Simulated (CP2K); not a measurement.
# C2H2FNO (SMILES N#COCF) at RM1

What is the vertical ionisation energy of C2H2FNO at RM1? 

Program for the calculation: CP2K 2026.2.

1 further run of the same task is left out (set aside as unsound or not needed).

### 1 The system as given

C2H2FNO: 7 atoms, total charge 0, spin state singlet. As SMILES, `N#COCF`. The coordinates come from a PBE0-D4/def2-TZVP relaxation. This is a higher conformer, about 8 kJ/mol above the lowest found by a separate search.

Bond lengths: N1–C2 1.154 Å, C2–O3 1.284 Å, O3–C4 1.436 Å, C4–F5 1.336 Å, C4–H6 1.093 Å, C4–H7 1.093 Å. Angles: N1–C2–O3 178.9°, C2–O3–C4 114.3°, O3–C4–F5 105.4°, O3–C4–H6 109.0°, O3–C4–H7 109.0°, F5–C4–H6 110.2°, F5–C4–H7 110.2°, H6–C4–H7 112.8°.

### 2 Energy and gradient at RM1

Input file job.inp:

```
&GLOBAL
  PROJECT_NAME job
  RUN_TYPE ENERGY_FORCE
  PRINT_LEVEL MEDIUM
&END GLOBAL

&FORCE_EVAL
  METHOD Quickstep
  &DFT
    CHARGE 0
    MULTIPLICITY 1
    ! Quickstep
    &QS
      METHOD RM1
      EPS_DEFAULT 1.0E-10
      &SE
        &COULOMB
          CUTOFF [angstrom] 50
          RC_RANGE [angstrom] 0
        &END COULOMB
        &EXCHANGE
          CUTOFF [angstrom] 50
          RC_RANGE [angstrom] 0
        &END EXCHANGE
      &END SE
    &END QS
    &POISSON
      PERIODIC NONE
      POISSON_SOLVER ANALYTIC
    &END POISSON
    &SCF
      SCF_GUESS ATOMIC
      EPS_SCF 1.0E-07
      MAX_SCF 150
      &DIAGONALIZATION
        ALGORITHM STANDARD
      &END DIAGONALIZATION
      &MIXING
        METHOD DIRECT_P_MIXING
        ALPHA 0.4
      &END MIXING
    &END SCF
    ! extra output
    &PRINT
      &MOMENTS
        PERIODIC F
        REFERENCE COM
        MAX_MOMENT 1
      &END MOMENTS
      &MO ON
        ENERGIES T
        OCCUPATION_NUMBERS T
        NDIGITS 6
        &EACH
          QS_SCF 0
        &END EACH
        ADD_LAST NUMERIC
      &END MO
      &HIRSHFELD OFF
      &END HIRSHFELD
    &END PRINT
  &END DFT
  &SUBSYS
    &CELL
      ABC [angstrom] 13.2 12.3 12.8
      PERIODIC NONE
    &END CELL
    &COORD
      SCALED T
      N    0.62192803   0.40586992   0.60987891
      C    0.56439773   0.41662602   0.54280859
      O    0.50098106   0.42694309   0.46737109
      C    0.43742803   0.52139837   0.47462891
      F    0.37807197   0.51808943   0.39012109
      H    0.39154924   0.51569919   0.54548047
      H    0.48495076   0.59413008   0.47289453
    &END COORD
  &END SUBSYS
  ! extra output
  &PRINT
    &FORCES ON
    &END FORCES
  &END PRINT
&END FORCE_EVAL
```

The run is started by

```console
$ OMP_NUM_THREADS=1 cp2k.psmp -i job.inp > job.out 2>&1
```

Log:

```text
CP2K| version string:                                       CP2K version 2026.2
[...]
 GLOBAL| Method name                                                        CP2K
[...]
 GLOBAL| Run type                                                   ENERGY_FORCE
[...]
                             - Atoms:                                          7
[...]
                             - Spherical basis functions:                     22
[...]
 Number of electrons:                                                         28
[...]
     1 P_Mix/Diag. 0.40E+00    0.0     0.85190445       -40.8372995329 -4.08E+01
[...]
    18 DIIS/Diag.  0.61E-07    0.0     0.00000008       -47.4338376215 -1.71E-13
  *** SCF run converged in    18 steps ***
  Core-core repulsion energy [eV]:                           2017.64347872099916
  Core Hamiltonian energy [eV]:                             -2125.87271481078642
  Two-electron integral energy [eV]:                        -2365.02225443751240
  Electronic energy [eV]:                                   -3308.38384202954239
  Total energy [eV]:                                        -1290.74036330854324
  Atomic reference energy [eV]:                              1289.02144988758209
  Heat of formation [kcal/mol]:                               -39.63908830356580
[...]
 SE_DIPOLE| Moment [Debye]          1.57136230      -2.01506804      -0.02465964
 SE_DIPOLE| Derivative [a.u.]       0.00000000       0.00000000       0.00000000
 ENERGY| Total FORCE_EVAL ( QS ) energy [hartree]            -47.433837621512708
 FORCES| Atomic forces [hartree/bohr]
 FORCES|   Atom     x               y               z               |f|
 FORCES|      1  1.10143748E-02 -5.35580055E-03  8.92932420E-03   1.51569747E-02
 FORCES|      2  2.09414096E-02  5.79206558E-03  3.33375621E-02   3.97930108E-02
 FORCES|      3 -3.67988374E-02 -7.95610489E-03 -5.63645587E-02   6.77821327E-02
 FORCES|      4  9.25527543E-04  1.56273261E-03  2.65995200E-03   3.22088172E-03
 FORCES|      5  7.42335813E-03 -1.03920393E-02 -9.60248447E-04   1.28071387E-02
 FORCES|      6 -8.99120000E-03  2.46407484E-03  1.16871402E-02   1.49500030E-02
 FORCES|      7  5.48536731E-03  1.38850717E-02  7.10828610E-04   1.49462285E-02
 FORCES| Sum     5.55111512E-17 -4.99600361E-16 -1.55431223E-15
 FORCES| Total atomic force                                       1.63357538E-15
[...]
```

Run time: 0.44 s. Hardware: 1 thread of Arm Neoverse N1, shared host; peak memory 0.13 GiB.

### 3 The doublet cation, same level

Input file mol.inp:

```
&GLOBAL
   PROJECT_NAME mol
   RUN_TYPE ENERGY_FORCE
   PRINT_LEVEL MEDIUM
&END GLOBAL
&FORCE_EVAL
   METHOD Quickstep
   &DFT
      CHARGE 1
      MULTIPLICITY 2
      SPIN_POLARIZED T
      ! Quickstep
      &QS
         METHOD RM1
         EPS_DEFAULT 1.0E-10
         &SE
            &COULOMB
               CUTOFF [angstrom] 50
               RC_RANGE [angstrom] 0
            &END COULOMB
            &EXCHANGE
               CUTOFF [angstrom] 50
               RC_RANGE [angstrom] 0
            &END EXCHANGE
         &END SE
      &END QS
      ! no periodic images
      &POISSON
         PERIODIC NONE
         POISSON_SOLVER ANALYTIC
      &END POISSON
      &SCF
         SCF_GUESS ATOMIC
         EPS_SCF 1.0E-07
         MAX_SCF 50
         &OT
            MINIMIZER DIIS
            PRECONDITIONER FULL_ALL
         &END OT
         &OUTER_SCF
            EPS_SCF 1.0E-07
            MAX_SCF 8
         &END OUTER_SCF
      &END SCF
      ! extra output
      &PRINT
         &MOMENTS
            PERIODIC F
            REFERENCE COM
            MAX_MOMENT 1
         &END MOMENTS
         &MO_CUBES
            NLUMO 1
            NHOMO -1
            WRITE_CUBE F
         &END MO_CUBES
         &HIRSHFELD OFF
         &END HIRSHFELD
      &END PRINT
   &END DFT
   ! structure
   &SUBSYS
      &CELL
         ABC 13.2 12.3 12.8
         PERIODIC NONE
      &END CELL
      &COORD
         SCALED T
         N    0.62192803   0.40586992   0.60987891
         C    0.56439773   0.41662602   0.54280859
         O    0.50098106   0.42694309   0.46737109
         C    0.43742803   0.52139837   0.47462891
         F    0.37807197   0.51808943   0.39012109
         H    0.39154924   0.51569919   0.54548047
         H    0.48495076   0.59413008   0.47289453
      &END COORD
   &END SUBSYS
   &PRINT
      &FORCES ON
      &END FORCES
   &END PRINT
&END FORCE_EVAL
```

The run is started by

```console
$ OMP_NUM_THREADS=1 cp2k.psmp mol.inp > mol.out
```

Log:

```text
CP2K| version string:                                       CP2K version 2026.2
[...]
 GLOBAL| Method name                                                        CP2K
[...]
 GLOBAL| Run type                                                   ENERGY_FORCE
[...]
                             - Atoms:                                          7
[...]
                             - Spherical basis functions:                     22
[...]
 Number of electrons:                                                         14
[...]
     1 OT DIIS     0.15E+00    0.0     0.20773948       -41.6678668680 -4.17E+01
[...]
    17 OT DIIS     0.15E+00    0.0     0.00000007       -47.0102344504 -1.04E-11
  *** SCF run converged in    17 steps ***
  Core-core repulsion energy [eV]:                           2017.64347872099916
  Core Hamiltonian energy [eV]:                             -2066.30778864889908
  Two-electron integral energy [eV]:                        -2461.09844977471312
  Electronic energy [eV]:                                   -3296.85701353625609
  Total energy [eV]:                                        -1279.21353481525671
  Atomic reference energy [eV]:                              1289.02144988758209
  Heat of formation [kcal/mol]:                               226.17591257643613
[...]
 SE_DIPOLE| Moment [Debye]         -0.45516117      -1.23622743      -1.89973167
 SE_DIPOLE| Derivative [a.u.]       0.00000000       0.00000000       0.00000000
 *** WARNING in qs_scf_post_se.F:140 :: Printing of MO cube files not ***
 *** implemented for Semi-Empirical method.                           ***
 ENERGY| Total FORCE_EVAL ( QS ) energy [hartree]            -47.010234450354325
 FORCES| Atomic forces [hartree/bohr]
 FORCES|   Atom     x               y               z               |f|
 FORCES|      1  5.27849674E-02 -1.33743062E-02  5.53604669E-02   7.76524703E-02
 FORCES|      2 -3.49260048E-02  8.51853431E-03 -3.68523180E-02   5.14828571E-02
 FORCES|      3 -1.20834332E-02 -8.35037136E-03 -2.44694385E-02   2.85392971E-02
 FORCES|      4 -2.42252086E-02  3.89167684E-03 -2.84097024E-02   3.75382082E-02
 FORCES|      5  1.78361751E-02 -1.09246221E-02  1.23779999E-02   2.43041435E-02
 FORCES|      6 -1.24488293E-02  6.73727092E-05  2.06669635E-02   2.41267750E-02
 FORCES|      7  1.30623334E-02  2.01717158E-02  1.32602861E-03   2.40682576E-02
 FORCES| Sum    -8.32667268E-16 -4.16333634E-16 -7.56339436E-16
 FORCES| Total atomic force                                       1.19946564E-15
[...]
```

It took 1.9 s on 1 thread of Arm Neoverse N1, shared host; peak memory 0.14 GiB.

### 4 Summary of results

Level: RM1.

| quantity | value |
| --- | --- |
| singlet C2H2FNO: total energy | -47.43384 Eh |
| singlet C2H2FNO: dipole moment | 2.56 D |
| singlet C2H2FNO: HOMO energy | -11.97 eV |
| singlet C2H2FNO: heat of formation at this unrelaxed shape | -39.6 kcal/mol |
| singlet C2H2FNO: largest force on an atom | 3.485 eV/Å |
| doublet cation: total energy | -47.01023 Eh |
| doublet cation: heat of formation at this unrelaxed shape | 226.2 kcal/mol |
| doublet cation: largest force on an atom | 3.993 eV/Å |
| vertical ionisation energy (to the doublet cation) | 11.527 eV |

Removing an electron at fixed nuclei costs 11.53 eV (266 kcal/mol). The largest force (singlet C2H2FNO) is 3.49 eV/Å: the shape isn't a stationary point for this species at this level.
